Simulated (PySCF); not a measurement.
Delta-SCF ions had no search for a lower state. Excitations are Tamm–Dancoff values on a coarser integration grid. The basis has no diffuse functions, so Rydberg states are missing or too high.

# C₄H₆, SMILES `C1C(C=1)C` (charge 0, multiplicity 1)

The numbers are results of TPSSh-D3(BJ)/def2-TZVP // B3LYP-D3(BJ)/def2-TZVP in PySCF 2.14.0, not measurements.

- HOMO: -6.55 eV
- dipole moment: 0.37 D
- HOMO–LUMO gap: 6.24 eV
- LUMO: -0.31 eV
- S1 excitation (TDA): 6.23 eV
- S1 oscillator strength: 0.004
- brightest of the four lowest singlets (TDA): 6.68 eV
- T1 excitation (TDA): 4.20 eV
- S1–T1 gap (TDA): 2.03 eV
- vertical ionisation energy (Delta-SCF): 9.39 eV
- total energy: -4245.43 eV
- cost: very roughly 9 core-minutes

```xyz
10

C     -1.2411    -0.3034    -0.1686
C      0.0926    -0.0714     0.5113
C      1.0672     0.9632     0.0204
C      1.3980    -0.2615    -0.2106
H     -1.1756    -0.0843    -1.2363
H     -2.0193     0.3337     0.2610
H     -1.5670    -1.3412    -0.0549
H      0.0711    -0.2793     1.5827
H      1.2844     2.0129    -0.0713
H      2.0897    -0.9687    -0.6337
```
